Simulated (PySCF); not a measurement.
PySCF input:

```python
from pyscf import gto, scf, dft

mol = gto.M(
    atom='''
    F    -0.00000000   -0.00000000   -0.10164744
    H     0.00000000    0.00000000    0.91482694
    ''',
    basis='def2-tzvpd',
    charge=1,
    spin=1,
    symmetry='C2v',
    verbose=4,
)

mf = dft.UKS(mol, xc='m06l').density_fit(auxbasis='def2-universal-jkfit')
mf.grids.level = 4
mf.conv_tol = 1e-9
mf.max_cycle = 100
mf.max_memory = 1500
mf.kernel()
if not mf.converged:
    mf = mf.newton()
    mf.kernel(mf.make_rdm1())
mf.analyze()
```

Task: Which total energy does the run end on?

Result: -99.89270 Eh (M06-L/def2-TZVPD).
